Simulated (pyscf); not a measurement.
`[OH][SiH3]` + `[OH][In]([Cl])[Cl]` -> `[OH][SiH2][O][In]([Cl])[Cl]` + `[H][H]` (multi-bond step; singlet surface; H–O, In–O, H–Si broken, In–O, H–H, O–Si formed). Single points on ωB97X-D3(BJ)/def2-SVP structures (PySCF, gas phase). Energies in eV from the separated reactants.

```csv
level,barrier,reaction energy
ωB97X-D3(BJ)/def2-TZVP,0.04,-1.56
PBE/def2-TZVP,?,?
r²SCAN/def2-TZVP,?,-1.41
B3LYP-D3(BJ)/def2-TZVP,0.26,-1.33
PBE0-D3(BJ)/def2-TZVP,0.10,-1.30
HF/def2-TZVP,0.92,-1.27
```

**Question.** Complete the blanks.

**Answer.** 
- PBE/def2-TZVP, barrier: 0.23
- PBE/def2-TZVP, reaction energy: -1.14
- r²SCAN/def2-TZVP, barrier: 0.06

The functionals in the table span 0.22 eV in this barrier, from ωB97X-D3(BJ) to B3LYP-D3(BJ). On the reactant side the descent ends in an adduct with a In–O, O–Si contact, 1.00 eV under the separated species and 1.04 eV under the saddle at ωB97X-D3(BJ)/def2-TZVP. On the product side the descent ends in H₂ loosely bound to the indium product, 0.05 eV under the separated products and 1.65 eV under the saddle at ωB97X-D3(BJ)/def2-TZVP. What is counted as formed (In–O, O–Si) is already present as a longer contact in the reactant adduct; forming that adduct is a step of its own. What is counted as broken (In–O) persists as a longer contact inside the indium product, which keeps it once H₂ has left. At the saddle there is also a short H–Si contact that neither side keeps. HO–SiH₂–O–In(Cl)–Cl is closed into a four-membered ring by a dative In–O contact; In and Si lie close across the ring without a bond of their own. One saddle was located; it need not be the lowest between these sides. Elements past Kr carry the def2 core potentials, without spin-orbit coupling.
